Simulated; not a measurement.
A run for the program: U-CCSD(T)/cc-pVTZ on BeH, 2S+1 = 2, a point of a bond scan (R = 1.213 Å).

Input:
```yaml
crystal:
  periodic: [false, false, false]
  atoms:
    - {symbol: Be, position_ang: [-0.00000000, -0.00000000, -0.26948438]}
    - {symbol: H, position_ang: [0.00000000, 0.00000000, 0.94319533]}
basis:
  gaussian:
    orbitals: cc-pVTZ
magnetization: {spin_polarized: true, initial_magnetization: 1}
correlation: {method: ccsd_t, electrons: outside_noble_gas}
scf: {omitted_lower_state_checks: [cluster_reference]}
```

Output:

```
WARN dft: RAYON_NUM_THREADS=1 ignored (pool sized by the plan → 1); use --threads N
Functional definition: HF
these checks for a lower state are left out or cut short: cluster_reference
integrals: 0.02 GiB planned
250 factors; integrals over basis functions are off by at most 8.2e-4 eV
mean field: 0.05 GiB planned
mean field evaluation 1: about -411.3624 eV, gradient 5.9e0 eV
mean field evaluation 2: about -411.3619 eV, gradient 5.9e0 eV
mean field evaluation 4: about -412.1418 eV, gradient 8.6e-1 eV
mean field evaluation 8: about -412.1651 eV, gradient 1.2e-4 eV
mean field -412.16512240 eV, -15.1467888725 hartree, gradient 2.5e-6 eV, S^2 0.751149; 0 other end points of the search recorded, 0 dependent functions left out
1 core orbitals not correlated
reference -412.16512240 eV, -15.1467888725 hartree; 2, 1 occupied and 41, 42 virtual orbitals, 250 factors
second order -0.90065366 eV of doubles, -0.00000000 eV of singles
coupled cluster: 0.07 GiB planned
cycle   1  -1.07283118 eV  change   -1.7e-1 eV  update   3.4e-2
cycle   2  -1.15368215 eV  change   -8.1e-2 eV  update   1.5e-2
cycle   3  -1.15850230 eV  change   -4.8e-3 eV  update   5.5e-3
cycle   4  -1.15939596 eV  change   -8.9e-4 eV  update   1.7e-3
cycle   5  -1.15936979 eV  change    2.6e-5 eV  update   4.6e-4
cycle   6  -1.15946989 eV  change   -1.0e-4 eV  update   1.3e-4
cycle   7  -1.15949074 eV  change   -2.1e-5 eV  update   3.8e-5
cycle   8  -1.15947832 eV  change    1.2e-5 eV  update   1.1e-5
cycle   9  -1.15947966 eV  change   -1.3e-6 eV  update   2.8e-6
perturbative correction -0.01282812 eV, -0.0004714248 hartree
Total energy: -413.33743018 eV, -15.1898703889 hartree
Checks for a lower state left out: cluster_reference
```

The calculation finished and met its thresholds.

Cost: very roughly 0.5 core-seconds.
